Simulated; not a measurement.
Diatomic HCl, closed-shell singlet (the spin of the measured ground state).

D_e counts from the fitted minimum to each atom's lowest state at the same level, without counterpoise. The singlet is restricted.

Frozen-core correlation.

Programs: an electronic-structure code (Gaussian orbitals). Each number belongs to the level named beside it.

Task: What is the computed bond energy D_e (CCSD(T)/def2-QZVPP)?

Result: 106.3 kcal/mol

Task: What bond energy D_e does B2PLYP/def2-TZVPP give?

Result: 104.7 kcal/mol

Task: Estimate the bond energy D_e that BHLYP/def2-TZVPP returns for this input.

Result: 101.9 kcal/mol

The program is a first-principles code.
